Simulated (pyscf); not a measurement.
Thermochemistry of product channels of H₃C–Al(F)–F + H atom (H•) on the doublet surface, in kcal/mol, from ωB97M-D3(BJ)/def2-TZVP energies (ideal gas, 1 atm, RRHO with modes under 100 cm⁻¹ raised to 100, one conformer, R ln 2 for chiral ones without a mode under 150 cm⁻¹). Optimised with ωB97X-D3(BJ)/def2-SVP in PySCF.

| products | ΔE | ΔH(298 K) | ΔG(600 K) | ΔG(1200 K) |
|---|---|---|---|---|
| methyl (CH₃•) + F–AlH–F | -0.4 | -0.2 | -4.3 | -6.8 |
| [H₃C–Al–F]• + hydrogen fluoride (HF) | +22.6 | +26.1 | +20.9 | +17.1 |
| [H₃C–AlH]• + fluorine (F–F) | +195.4 | +196.2 | +190.5 | … |
| •H₂C–AlH–F + hydrogen fluoride (HF) | +38.4 | +38.8 | +33.9 | +29.5 |
| •H₂C–Al(F)–F + hydrogen (H₂) | … | -3.1 | -4.5 | -6.1 |
| H₃C–Al [singlet] + hydrogen fluoride (HF) + F atom (F•) | +141.7 | +143.6 | +124.4 | +106.5 |
| methane (CH₄) + [F–Al–F]• | -22.2 | -17.6 | -20.1 | … |

Question: Some entries are withheld; supply them.

Answer: 
- [H₃C–AlH]• + fluorine (F–F), ΔG(1200 K): +186.3
- •H₂C–Al(F)–F + hydrogen (H₂), ΔE: -1.8
- methane (CH₄) + [F–Al–F]•, ΔG(1200 K): -19.5

These are energies of the channels, which say nothing of barriers. Left out: orbital degeneracy and the spin-orbit lowering of F.
